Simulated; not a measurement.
# MgHO radical: an energy map over bond length O1–Mg2 and bond length O1–H3

A grid of calculations on HMgO, SMILES [OH][Mg], spin multiplicity 2, to see where the energy is lowest and how it rises around there.

Program: an electronic-structure code. Level of theory: UKS PBE-D4/def2-TZVP. These are calculated values, not measurements.

**1. Starting geometry**

SMILES `[OH][Mg]`, 3 atoms, charge 0, spin multiplicity 2.

Atoms are counted from 1 here; the program's logs count them from 0.

Bond lengths: O1–Mg2 1.817 Å, O1–H3 0.968 Å. Angles: Mg2–O1–H3 140.6°.

As a file:

```
O    -0.26004   -0.29149   -0.17830
Mg    1.28309    0.06827    0.71095
H    -1.03395    0.15833   -0.54586
```

**2. The minimum at this level**

Input file input.yaml:

```yaml
crystal:
  periodic: [false, false, false]
  atoms:
    - { symbol: O, position_ang: [-0.260037, -0.291493, -0.178296] }
    - { symbol: Mg, position_ang: [1.28309, 0.068267, 0.710954] }
    - { symbol: H, position_ang: [-1.033953, 0.158326, -0.545858] }
magnetization:
  spin_polarized: true
  initial_magnetization: 1
basis:
  gaussian: { orbitals: def2-TZVP }
hamiltonian:
  xc: pbe
  dispersion: d4
output:
  forces: true
relax:
  f_tol: 0.003
  max_steps: 120
```

The run is started by

```sh
$ dft run input.yaml --threads 1 --pin off --max-ram 2560MiB --backend cpu --events-out ev --progress --plain --runs-dir out
```

The program printed, cut to the lines that bear on the results:

```text
Warning: RAYON_NUM_THREADS=1 ignored (pool sized by the plan → 1); use --threads N
[...]
Functional definition: PBE
[...]
483 factors; their error is unknown
[...]
mean field -7503.35718174 eV, -275.7432904709 hartree, gradient 2.2e-5 eV, S^2 0.750666; 0 other end points of the search recorded, 0 dependent functions left out
[...]
reference -7503.35722259 eV, -275.7432919721 hartree; 11, 10 occupied and 58, 59 virtual orbitals, 483 factors
relax step   1: F+E_penalty+E_count = -7503.39020227 eV  Δ(F+E_penalty+E_count) = +0.000e0 eV  max|allowed force component| = 1.906e-1 eV/Å  Δτ_max = 0.0000 Å  (29 SCF iters, accepted)
[...]
relax step   4: F+E_penalty+E_count = -7503.39110802 eV  Δ(F+E_penalty+E_count) = -1.542e-4 eV  max|allowed force component| = 2.233e-2 eV/Å  Δτ_max = 0.0054 Å  (29 SCF iters, accepted)
[...]
relax step   5: F+E_penalty+E_count = -7503.39130136 eV  Δ(F+E_penalty+E_count) = -1.933e-4 eV  max|allowed force component| = 1.265e-3 eV/Å  Δτ_max = 0.0136 Å  (28 SCF iters, accepted)
483 factors; their error is unknown
[...]
mean field -7503.35826978 eV, -275.7433304554 hartree, gradient 3.6e-5 eV, S^2 0.750647; 1 other end points of the search recorded, 0 dependent functions left out
[...]
reference -7503.35831074 eV, -275.7433319607 hartree; 11, 10 occupied and 58, 59 virtual orbitals, 483 factors
Total energy: -7503.39134232 eV, -275.7445458490 hartree
Atom 0 at    -0.264126    -0.311956    -0.183080 Å, force     0.000322    -0.000490     0.000115 eV/Å
Atom 1 at     1.273123     0.076231     0.706490 Å, force    -0.001265     0.000146    -0.000674 eV/Å
Atom 2 at    -1.019897     0.170826    -0.536610 Å, force     0.000943     0.000344     0.000559 eV/Å
Dipole moment:     0.221964     0.252704     0.152914 e Å
```

Wall time 7.8 s (1 thread of Arm Neoverse V2, shared host); peak memory 0.12 GiB.

Step by step:

```
step  energy from step 1 (eV)  largest force component (eV/Å)
   1                   0.0000                          0.1906
   2                  -0.0006                          0.0495
   3                  -0.0008                          0.0254
   4                  -0.0009                          0.0223
   5                  -0.0011                          0.0013
```

Distances of close pairs at the start and the end, largest changes first:

```
  bond  before (Å)  after (Å)  change (Å)
 O1–H3       0.968      0.964      -0.004
O1–Mg2       1.817      1.818      +0.001
```

**3. Plan of the scan**

The axes are (1) bond length O1–Mg2: 15 values from 1.563 to 2.545 Å; (2) bond length O1–H3: 15 values from 0.810 to 1.253 Å.

Nothing else is relaxed (all other coordinates rigid). Energies count from the relaxed molecule at the same level.

Of the runs on the grid, 3 are shown in the steps below; the others differ only in the two coordinates.

**4. Grid point bond length O1–Mg2 = 2.124 Å, bond length O1–H3 = 0.968 Å**

Input file input.yaml:

```yaml
crystal:
  periodic: [false, false, false]
  atoms:
    - { symbol: O, position_ang: [-0.264126, -0.311956, -0.18308] }
    - { symbol: Mg, position_ang: [1.531858, 0.141567, 0.856215] }
    - { symbol: H, position_ang: [-1.023051, 0.17284, -0.538086] }
magnetization:
  spin_polarized: true
  initial_magnetization: 1
basis:
  gaussian: { orbitals: def2-TZVP }
hamiltonian:
  xc: pbe
  dispersion: d4
output:
  forces: true
```

The run is started by

```sh
$ dft run input.yaml --threads 1 --pin off --max-ram 2560MiB --backend cpu --events-out ev --progress --plain --runs-dir out
```

The program printed, cut to the lines that bear on the results:

```text
Warning: RAYON_NUM_THREADS=1 ignored (pool sized by the plan → 1); use --threads N
[...]
[... 1 set-up line as earlier in the session ...]
[...]
483 factors; their error is unknown
[...]
mean field -7502.85780140 eV, -275.7249385819 hartree, gradient 5.1e-5 eV, S^2 0.751307; 4 other end points of the search recorded, 0 dependent functions left out
[...]
reference -7502.85784004 eV, -275.7249400019 hartree; 11, 10 occupied and 58, 59 virtual orbitals, 483 factors
Total energy: -7502.88987729 eV, -275.7261173491 hartree
Atom 0 at    -0.264126    -0.311956    -0.183080 Å, force     1.984216     0.093038     1.097453 eV/Å
Atom 1 at     1.531858     0.141567     0.856215 Å, force    -2.170650    -0.377574    -1.234884 eV/Å
Atom 2 at    -1.023051     0.172840    -0.538086 Å, force     0.186434     0.284536     0.137431 eV/Å
Dipole moment:     0.418882     0.277917     0.263816 e Å
```

Wall time 2.8 s (1 thread of Arm Neoverse V2, shared host); peak memory 0.11 GiB.

On the map this point reads 48 kJ/mol.

**5. The run at bond length O1–Mg2 = 2.195 Å, bond length O1–H3 = 1.221 Å**

Input file input.yaml:

```yaml
crystal:
  periodic: [false, false, false]
  atoms:
    - { symbol: O, position_ang: [-0.264126, -0.311956, -0.18308] }
    - { symbol: Mg, position_ang: [1.591894, 0.156727, 0.890956] }
    - { symbol: H, position_ang: [-1.221406, 0.299549, -0.630871] }
magnetization:
  spin_polarized: true
  initial_magnetization: 1
basis:
  gaussian: { orbitals: def2-TZVP }
hamiltonian:
  xc: pbe
  dispersion: d4
output:
  forces: true
```

The run is started by

```sh
$ dft run input.yaml --threads 1 --pin off --max-ram 2560MiB --backend cpu --events-out ev --progress --plain --runs-dir out
```

The program printed, cut to the lines that bear on the results:

```text
Warning: RAYON_NUM_THREADS=1 ignored (pool sized by the plan → 1); use --threads N
[...]
[... 1 set-up line as earlier in the session ...]
[...]
483 factors; their error is unknown
[...]
mean field -7501.74051810 eV, -275.6838791780 hartree, gradient 2.9e-5 eV, S^2 0.752245; 4 other end points of the search recorded, 0 dependent functions left out
[...]
reference -7501.74055745 eV, -275.6838806241 hartree; 11, 10 occupied and 58, 59 virtual orbitals, 483 factors
Total energy: -7501.77515490 eV, -275.6851520568 hartree
Atom 0 at    -0.264126    -0.311956    -0.183080 Å, force    -2.368414     2.677773    -0.962946 eV/Å
Atom 1 at     1.591894     0.156727     0.890956 Å, force    -2.142187    -0.287609    -1.208113 eV/Å
Atom 2 at    -1.221406     0.299549    -0.630871 Å, force     4.510601    -2.390164     2.171059 eV/Å
Dipole moment:     0.434026     0.280052     0.272369 e Å
```

Run time: 3 s. Hardware: 1 thread of Arm Neoverse V2, shared host; peak memory 0.11 GiB.

That is 156 kJ/mol from the zero.

**6. The run at bond length O1–Mg2 = 1.844 Å, bond length O1–H3 = 0.968 Å**

Input file input.yaml:

```yaml
crystal:
  periodic: [false, false, false]
  atoms:
    - { symbol: O, position_ang: [-0.264126, -0.311956, -0.18308] }
    - { symbol: Mg, position_ang: [1.2951, 0.08178, 0.719208] }
    - { symbol: H, position_ang: [-1.023051, 0.17284, -0.538086] }
magnetization:
  spin_polarized: true
  initial_magnetization: 1
basis:
  gaussian: { orbitals: def2-TZVP }
hamiltonian:
  xc: pbe
  dispersion: d4
output:
  forces: true
```

The run is started by

```sh
$ dft run input.yaml --threads 1 --pin off --max-ram 2560MiB --backend cpu --events-out ev --progress --plain --runs-dir out
```

The program printed, cut to the lines that bear on the results:

```text
Warning: RAYON_NUM_THREADS=1 ignored (pool sized by the plan → 1); use --threads N
[...]
[... 1 set-up line as earlier in the session ...]
[...]
483 factors; their error is unknown
[...]
mean field -7503.35231733 eV, -275.7431117071 hartree, gradient 2.3e-5 eV, S^2 0.750677; 0 other end points of the search recorded, 0 dependent functions left out
[...]
reference -7503.35235809 eV, -275.7431132048 hartree; 11, 10 occupied and 58, 59 virtual orbitals, 483 factors
Total energy: -7503.38529617 eV, -275.7443236571 hartree
Atom 0 at    -0.264126    -0.311956    -0.183080 Å, force     0.195268     0.131559     0.123231 eV/Å
Atom 1 at     1.295100     0.081780     0.719208 Å, force    -0.363755    -0.069618    -0.207729 eV/Å
Atom 2 at    -1.023051     0.172840    -0.538086 Å, force     0.168487    -0.061941     0.084499 eV/Å
Dipole moment:     0.239257     0.255780     0.162760 e Å
```

It took 1.3 s on 1 thread of Arm Neoverse V2, shared host; peak memory 0.11 GiB.

Energy on the map's scale: 0.6 kJ/mol.

**7. All points together**

225 points were computed. Energies in kJ/mol, from the relaxed molecule at the same level:

```tsv
bond length O1–H3 (Å) ↓, bond length O1–Mg2 (Å) →	1.563	1.634	1.704	1.774	1.844	1.914	1.984	2.054	2.124	2.195	2.265	2.335	2.405	2.475	2.545
1.253	200	153	127	115	113	118	128	141	157	173	190	206	222	237	250
1.221	182	135	109	97	95	100	111	124	139	156	173	189	205	220	234
1.190	165	118	92	80	78	84	94	107	123	140	156	173	189	204	218
1.158	149	101	75	63	62	67	77	91	107	124	140	157	173	188	203
1.126	133	86	59	48	46	52	62	76	92	109	126	142	159	174	188
1.095	119	72	45	34	32	38	49	62	78	95	113	129	146	161	176
1.063	106	59	33	21	20	26	36	50	66	84	101	118	134	150	164
1.031	96	49	23	11	10	16	27	41	57	74	92	109	126	141	156
1.000	90	43	16	5	3	9	20	35	51	68	86	103	120	136	151
0.968	87	39	13	2	1	7	18	32	48	66	84	101	118	134	149
0.936	89	41	15	4	3	9	20	34	51	69	87	104	121	137	152
0.905	96	49	23	12	10	17	28	42	59	77	95	113	130	146	161
0.873	112	64	38	27	26	32	44	58	75	93	111	129	146	163	178
0.841	136	89	63	52	51	57	69	83	100	118	137	155	172	188	204
0.810	171	124	98	87	86	92	104	119	136	154	172	190	208	224	240
```

The dipole moment (D) at each point:

```
bond length O1–H3 (Å) ↓, bond length O1–Mg2 (Å) →  1.563  1.634  1.704  1.774  1.844  1.914  1.984  2.054  2.124  2.195  2.265  2.335  2.405  2.475  2.545
                                            1.253   1.30   1.41   1.55   1.71   1.89   2.08   2.28   2.47   2.65   2.81   2.94   3.04   3.11   3.16   3.18
                                            1.221   1.27   1.39   1.52   1.69   1.87   2.07   2.27   2.46   2.64   2.80   2.94   3.04   3.12   3.16   3.18
                                            1.190   1.25   1.36   1.51   1.67   1.86   2.06   2.26   2.46   2.64   2.81   2.94   3.05   3.12   3.17   3.19
                                            1.158   1.23   1.34   1.49   1.66   1.85   2.05   2.26   2.46   2.65   2.81   2.95   3.06   3.13   3.18   3.20
                                            1.126   1.21   1.33   1.48   1.65   1.85   2.05   2.26   2.46   2.65   2.82   2.96   3.07   3.15   3.20   3.22
                                            1.095   1.19   1.31   1.47   1.64   1.84   2.05   2.26   2.47   2.66   2.83   2.98   3.09   3.16   3.21   3.24
                                            1.063   1.17   1.30   1.46   1.64   1.84   2.06   2.27   2.48   2.67   2.85   2.99   3.11   3.19   3.24   3.26
                                            1.031   1.16   1.29   1.45   1.64   1.84   2.06   2.28   2.49   2.69   2.87   3.01   3.13   3.21   3.26   3.29
                                            1.000   1.14   1.28   1.45   1.64   1.85   2.07   2.29   2.51   2.71   2.89   3.04   3.15   3.24   3.29   3.31
                                            0.968   1.13   1.27   1.44   1.64   1.85   2.08   2.30   2.52   2.73   2.91   3.06   3.18   3.27   3.32   3.35
                                            0.936   1.12   1.27   1.44   1.64   1.86   2.09   2.32   2.54   2.75   2.94   3.09   3.21   3.30   3.36   3.39
                                            0.905   1.11   1.26   1.44   1.65   1.87   2.11   2.34   2.56   2.77   2.96   3.12   3.25   3.34   3.40   3.43
                                            0.873   1.10   1.26   1.45   1.66   1.89   2.12   2.36   2.59   2.80   3.00   3.16   3.29   3.38   3.44   3.47
                                            0.841   1.09   1.26   1.45   1.67   1.90   2.14   2.38   2.61   2.83   3.03   3.19   3.33   3.42   3.48   3.52
                                            0.810   1.09   1.26   1.46   1.68   1.92   2.16   2.40   2.64   2.86   3.06   3.23   3.37   3.47   3.53   3.56
```

**8. What came out**

| quantity | value |
| --- | --- |
| lowest point | bond length O1–Mg2 = 1.844 Å, bond length O1–H3 = 0.968 Å, 0.6 kJ/mol |
| highest computed point | bond length O1–Mg2 = 2.545 Å, bond length O1–H3 = 1.253 Å, 250 kJ/mol above the lowest |
| dipole moment (D) | 1.09 at bond length O1–Mg2 = 1.563 Å, bond length O1–H3 = 0.810 Å to 3.56 at bond length O1–Mg2 = 2.545 Å, bond length O1–H3 = 0.810 Å; 1.85 at the lowest point |
| time for the whole task | 8.4 min on 1 thread, shared host |

What this shows: The lowest computed point is at bond length O1–Mg2 = 1.844 Å, bond length O1–H3 = 0.968 Å, 0.6 kJ/mol from the relaxed molecule at the same level. The grid shows no well of another kind. The highest computed point, bond length O1–Mg2 = 2.545 Å, bond length O1–H3 = 1.253 Å, lies 250 kJ/mol above the lowest. Round the minimum the two coordinates are nearly uncoupled.
